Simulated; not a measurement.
# C2H5NOS: vertical energies of changing the electron count

What does it cost to change the electron count of C2H5NOS? The task is vertical energies of changing the electron count, for C2H5NOS. SMILES: CSC(=N)O.

Computed with the Python package of the program. Level of theory: PBE/def2-SVPD.

### 1 Starting point

Bond lengths: C1–S2 1.807 Å, S2–C3 1.738 Å, C3–N4 1.250 Å, C3–O5 1.331 Å, C1–H6 1.039 Å, C1–H7 1.101 Å, C1–H8 1.136 Å, N4–H9 1.026 Å, O5–H10 0.944 Å. Angles: C1–S2–C3 102.2°, S2–C1–H6 112.0°, S2–C1–H7 111.7°, S2–C1–H8 108.4°, H6–C1–H7 111.9°, H6–C1–H8 107.6°, H7–C1–H8 104.9°, S2–C3–N4 121.7°, S2–C3–O5 121.6°, N4–C3–O5 116.3°, C3–N4–H9 103.7°, C3–O5–H10 107.2°.

The script holds or builds the structure itself.

### 2 Script

Contents of c2h5nos.py:

```python
"""Removing and adding an electron on C2H5NOS at fixed geometry."""

import dft as az


def energy(molecule, charge=0, unpaired=0):
    calc = molecule.calculation().basis(gaussian="def2-SVPD").functional("PBE")
    if charge:
        calc = calc.charge(charge)
    if unpaired:
        calc = calc.spin("collinear", total=unpaired)
    return calc.run(threads=1, pin="off").report["free_energy_ev"]

GEOMETRY = """
C     0.36730   -0.42680    1.62920
S    -0.08060   -1.24350    0.08070
C    -0.24910    0.10020   -1.00940
N    -0.42420   -0.06700   -2.23560
O    -0.03700    1.35200   -0.61030
H     0.44110   -1.10000    2.41710
H     1.27990    0.17980    1.52140
H    -0.44940    0.31840    1.89030
H    -0.59500   -1.07520   -2.32110
H    -0.16990    1.91090   -1.35930
"""

mol = az.Crystal.molecule()
for line in GEOMETRY.strip().splitlines():
    symbol, *xyz = line.split()
    mol = mol.atom(symbol, [float(v) for v in xyz])

# total-energy differences at one geometry
parent = energy(mol, 0, 0)
cation = energy(mol, 1, 1)
print(f"E(N)   = {parent:.5f} eV")
print(f"E(N-1) = {cation:.5f} eV  (1 unpaired)")
print(f"vertical ionisation energy {cation - parent:.3f} eV")
anion = energy(mol, -1, 1)
print(f"E(N+1) = {anion:.5f} eV  (1 unpaired)")
print(f"vertical electron affinity {parent - anion:.3f} eV" + ("" if anion < parent else " (unbound in this basis)"))
print(f"fundamental gap IP - EA = {cation + anion - 2 * parent:.3f} eV")
```

### 3 The input behind the calls

The engine receives this input (first run):

```yaml
crystal:
  periodic: [false, false, false]
  atoms:
    - { symbol: C, position_ang: [0.3673, -0.4268, 1.6292] }
    - { symbol: S, position_ang: [-0.0806, -1.2435, 0.0807] }
    - { symbol: C, position_ang: [-0.2491, 0.1002, -1.0094] }
    - { symbol: "N", position_ang: [-0.4242, -0.067, -2.2356] }
    - { symbol: O, position_ang: [-0.037, 1.352, -0.6103] }
    - { symbol: H, position_ang: [0.4411, -1.1, 2.4171] }
    - { symbol: H, position_ang: [1.2799, 0.1798, 1.5214] }
    - { symbol: H, position_ang: [-0.4494, 0.3184, 1.8903] }
    - { symbol: H, position_ang: [-0.595, -1.0752, -2.3211] }
    - { symbol: H, position_ang: [-0.1699, 1.9109, -1.3593] }
basis:
  gaussian:
    orbitals: def2-SVPD
hamiltonian:
  xc: pbe
```

### 4 Running it

Launch:

```bash
$ python c2h5nos.py
```

Standard output:

```text
E(N)   = -16509.10484 eV
E(N-1) = -16500.21605 eV  (1 unpaired)
vertical ionisation energy 8.889 eV
E(N+1) = -16508.00213 eV  (1 unpaired)
vertical electron affinity -1.103 eV (unbound in this basis)
fundamental gap IP - EA = 9.991 eV
```

It took 43 s on 1 thread of Arm Neoverse V1, shared host; peak memory 0.36 GiB.

### 5 Inputs of later runs

The engine's inputs for the other runs:

Run 2, against run 1:

```diff
@@ -18,0 +19,4 @@
+magnetization:
+  spin_polarized: true
+  initial_magnetization: 1.0
+total_charge: 1.0
```

Run 3, against run 1:

```diff
@@ -18,0 +19,4 @@
+magnetization:
+  spin_polarized: true
+  initial_magnetization: 1.0
+total_charge: -1.0
```

Lines on the test bed's own set-up are left out of the output.

### 6 The runs side by side

One row for each of the 3 runs:

```
run              system  unpaired or total moment  energy (eV)  <S²>  SCF cycles  CPU time (s)
  1             C2H5NOS                   not set  -16509.1048  0.00          20           5.3
  2  C2H5NOS, charge +1                         1  -16500.2161  0.76          37            13
  3  C2H5NOS, charge -1                         1  -16508.0021  0.75          63            23
```

Totals carry meaning only in balanced differences at one level of theory.

### 7 Outcome

| quantity | value |
| --- | --- |
| vertical ionisation energy | 8.889 eV |
| vertical electron affinity | -1.103 eV |
| runs compared | 3 |

**Reading.** The ionisation energy is a difference of two total energies at the neutral geometry. The added electron isn't bound in this basis, so the negative affinity reflects the basis as much as the molecule. At this unrelaxed geometry removing an electron costs 8.89 eV and an added one is unbound in this basis (by 1.10 eV). Reading the output:
- The geometry is a force-field or estimated start, not a minimum of this method, and the basis set is short of its limit. All parts are taken at fixed geometry, without zero-point energy. At an unrelaxed start these energies can be a whole eV from those at the minimum, and a small affinity can change sign.
- A negative electron affinity means that the anion is unbound here; its size hangs on the basis and tends to about zero as the basis grows, and so does its part in any gap built on it.
